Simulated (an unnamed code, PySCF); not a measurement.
Complex: HF (SMILES F) (first 2 atoms) with HF (SMILES F); geometry from B3LYP-D3(BJ)/def2-TZVP, rigid monomers moved along the line of their centres of mass till H2···F3 is 2.53 Å.
(charge 0, multiplicity 1):
```xyz
4

F     -0.084     0.717    -0.149
H     -0.048     0.551     0.767
F      0.483    -0.283     3.092
H      1.157    -0.919     3.090
```

Counterpoise-corrected where a basis set is named; no monomer relaxation.

Frozen-core correlation. CBS(a, b) extrapolates the correlation energy as X⁻³ and adds the Hartree–Fock energy of set b.

Run with the unnamed code (Gaussian basis) for Hartree–Fock, density functionals and correlated methods; PySCF for the dispersion terms. Values without a source in brackets are computed.

PBE/def2-TZVPPD gives -11.2 kJ/mol for the interaction energy.

Q: How do the other levels lie against it? Give each less PBE: PBE-D3(BJ)/def2-TZVPPD, r2SCAN/def2-TZVPPD, B3LYP/def2-TZVPPD, wB97M-V/def2-TZVPPD, MP2/CBS(aug-cc-pVTZ, aug-cc-pVQZ), CCSD(T)/CBS(aug-cc-pVTZ, aug-cc-pVQZ).

A: PBE-D3(BJ)/def2-TZVPPD -0.6; r2SCAN/def2-TZVPPD -0.2; B3LYP/def2-TZVPPD 0.8; wB97M-V/def2-TZVPPD 0.0; MP2/CBS(aug-cc-pVTZ, aug-cc-pVQZ) 0.1; CCSD(T)/CBS(aug-cc-pVTZ, aug-cc-pVQZ) -0.1 kJ/mol. 3 of 6 lie above PBE; the widest gap is to B3LYP/def2-TZVPPD.

The unnamed code is a quantum-chemistry and plane-wave program.
